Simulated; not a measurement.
Basis-set extrapolation for C$_{3}$H$_{4}$O$_{2}$, SMILES `C=COC=O` (PBE0-D4/def2-TZVP geometry, frozen core). Multiplicity 1, RHF reference.

```json
{"": "HF", "def2-TZVPP": "-265.740690", "def2-QZVPP": "-265.752675"}
{"": "MP2 correlation", "def2-TZVPP": "-0.936603", "def2-QZVPP": "-1.004828"}
{"": "CCSD(T) correlation", "def2-TZVPP": "-0.998747", "def2-QZVPP": "not run"}
```

Energies in hartree. Use E(X) = E(∞) + A·exp(−7.88·√X) for Hartree–Fock and E(X) = E(∞) + B·X^(−2.97) for correlation, with X = 3 and 4, and add CCSD(T) minus MP2 of the smaller set to the MP2 limit.

What is the CCSD(T) energy at the basis-set limit?

HF limit: -265.752675 + (-0.011985) × 0.13774 = -265.75433. MP2 limit: -1.004828 + (-0.068225) × 0.74074 = -1.05536. Higher-order term: -0.998747 − (-0.936603) = -0.06214. Total: -266.87183 hartree, 347.6 kJ/mol below CCSD(T)/def2-TZVPP.

Wall-clock times of runs on this molecule (9 atoms): PBE0-D4/def2-TZVPP single point, 3 s; PBE0-D4/def2-TZVP vibrational analysis, 2.3 min. They ran on 2 threads of Arm Neoverse V1. The hosts were shared, so the times are rough. The program was a development build.
